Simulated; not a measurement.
A rate constant, worked out

An elementary step of CH4FNO2, singlet (CH₃NO₂ ([NH2][C]([O])[OH]) + HF → CH₃NO₂ ([NH2][C]([O])[OH]) + HF; H–O, H–F broken or loosened, H–F, O–H formed or tightened). The start structure is the complex of the reactants, bound by 0.57 eV, and the electronic barrier above it is 0.357 eV by CCSD(T) at an estimated basis limit (MP2 extrapolated from triple and quadruple zeta, plus CCSD(T) − MP2 in triple zeta). Program: an electronic-structure code. Basis: def2-TZVPP and def2-QZVPP. Cores are frozen in the correlated methods. Extrapolation: Hartree–Fock as exp(−7.88 √X), correlation as X^−2.97. Harmonic wavenumbers at PBE0-D4/def2-TZVP, in cm⁻¹:

Start: 98, 182, 220, 295, 523, 551, 650, 724, 798, 946, 1019, 1098, 1107, 1356, 1509, 1623, 1793, 3040, 3547, 3650, 3784.

Saddle: 896i, 144, 280, 415, 493, 575, 797, 798, 801, 1068, 1095, 1103, 1261, 1539, 1660, 1706, 1760, 1821, 2127, 3646, 3779.

Q: Work out the transition-state-theory rate constant at 500 K from these numbers alone (harmonic vibrations; rotation, path degeneracy and anharmonicity left out), and the Wigner tunnelling factor. Use 1 cm⁻¹ = 1.2398 × 10⁻⁴ eV and k_B = 8.617 × 10⁻⁵ eV/K.

A: Zero-point energies, half the sums: start 28513/2 cm⁻¹ = 1.7676 eV; saddle, real modes only, 26868/2 cm⁻¹ = 1.6656 eV.
Barrier with zero-point energy: 0.357 + 1.6656 − 1.7676 = 0.2550 eV.
k_BT = 0.04309 eV, so the barrier is 5.92 k_BT.
Vibrational partition functions from the zero-point level, ln q = −Σ ln(1 − exp(−hν/k_BT)): start 4.760, saddle 3.043.
k = (k_BT/h) exp(ln q‡ − ln q) exp(−E0/k_BT), with log₁₀(k_BT/h in s⁻¹) = 13.02: log₁₀ k = 13.02 + (-1.717 − 5.92)/2.3026 = 9.70, so k ≈ 5 × 10^(9) s⁻¹.
Wigner factor: 1 + (hν‡/k_BT)²/24 = 1 + (2.58)²/24 = 1.28. A change of 1 kcal/mol (0.043 eV) in the barrier would change k by a factor of 2.7 at this temperature.

The T1 diagnostic stays at or below 0.015.

Labels in which every atom is bracketed show which atoms are joined, not bond orders.

For scale, one of the runs: CCSD(T)/def2-TZVPP, 211 basis functions, launched by `dft run in.yaml --threads 4 --pin off --events-out ev --progress --plain --max-ram 9574MiB`. The run took 110 s on 4 CPU threads of an Arm Neoverse V1 (shared host), with 3.4 GiB of host memory at its peak.
